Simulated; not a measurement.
The gradient vanishes at this geometry of PH3 (point group D3h).

```xyz
4

P      0.0000     0.0000     0.0000
H      1.3913     0.0000     0.0000
H     -0.6957     1.2049     0.0000
H     -0.6957    -1.2049     0.0000
```
Charge 0, spin multiplicity 1.

### Question
Minimum or saddle, according to PBE/def2-TZVP, restricted as run?

### Answer
First-order saddle, 1055i cm⁻¹. Vibrational wavenumbers (cm⁻¹): 1055i, 988, 988, 2525, 2605, 2605. The lowest imaginary mode moves mainly H2, H3, H4. Stepping along it and relaxing lowers the energy by 33.2 kcal/mol: the bonds are kept, in a shape that is pyramidal, angles summing to 277° (that point against this one: sorted bond angles differing by up to 28°), and the point group is then C3v (minimum).
